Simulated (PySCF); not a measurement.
Molecule: 1,2,5-Thiadiazole (n1ccns1, C2H2N2S).

Bonds (- single, = double, # triple, : aromatic): C1:C2 1.428 Å, C2:N3 1.314 Å, N3:S4 1.642 Å, S4:N5 1.642 Å, N5:C1 1.314 Å. C1 carries H6; C2 carries H7.

Spin–spin couplings on one PBE0-D3(BJ)/def2-SVP geometry, PySCF 2.14, gas phase, non-relativistic, equivalent pairs averaged; isotopes 13C, 1H, 15N, 33S; basis pcJ-1.

Q: How do the couplings (Hz) change with the functional? Times are CPU seconds on shared hosts with different chips, so compare them loosely.

A: 
```tsv
functional	functions	1J(C1,H6)	1J(C1,C2)	1J(N3,S4)	1J(C1,N5)	2J(C1,H7)	2J(N3,H7)	2J(C1,N3)	core-s
LDA	159	159.3	34.6	26.3	7.7	17.1	-16.1	3.0	8.8
PBE	159	185.3	43.9	25.8	5.9	18.9	-17.2	3.1	15
KT2	159	200.0	33.0	24.3	10.5	21.6	-19.5	4.3	15
B3LYP	159	200.6	52.7	26.3	2.3	19.3	-16.5	3.4	26
PBE0	159	190.5	50.7	25.9	2.5	17.6	-15.4	3.7	18
B97-2	159	182.9	50.3	24.4	2.2	17.2	-15.0	3.6	17
BHandHLYP	159	213.6	65.5	25.7	-4.8	17.5	-14.0	5.8	20
CAM-B3LYP	159	198.2	53.3	26.5	1.4	18.7	-15.9	3.6	26
``` Left out for a near triplet instability: HF/pcJ-1.

Hardware used for the timed runs behind this: one thread of Arm Neoverse V1 (where recorded). Some machines were shared with other jobs.
